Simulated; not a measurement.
Input:

Input:
```yaml
crystal:
  periodic: [false, false, false]
  atoms:
    - {symbol: O, position_ang: [0.39958647, 1.19705172, 0.49062668]}
    - {symbol: C, position_ang: [0.16077201, 0.04986817, 0.01460440]}
    - {symbol: N, position_ang: [0.99490316, -0.87693290, -0.41154964]}
    - {symbol: C, position_ang: [-1.32751809, -0.33678506, -0.08884436]}
    - {symbol: H, position_ang: [-1.84871721, 0.39581689, -0.71352551]}
    - {symbol: H, position_ang: [-1.46283536, -1.33583130, -0.50633873]}
    - {symbol: H, position_ang: [-1.78317322, -0.28964351, 0.90550806]}
    - {symbol: H, position_ang: [1.93418841, -0.48672424, -0.28437002]}
basis:
  gaussian:
    orbitals: def2-TZVPD
hamiltonian:
  xc: {name: wB97X-V}
total_charge: -1
output: {forces: true}
```

Task: What final total energy does it print?

Result: -208.64632 Eh (wB97X-V/def2-TZVPD). The basis has 187 functions.

It need not be the lowest isomer of its formula. Whether it binds its extra electron was not tested at this geometry.
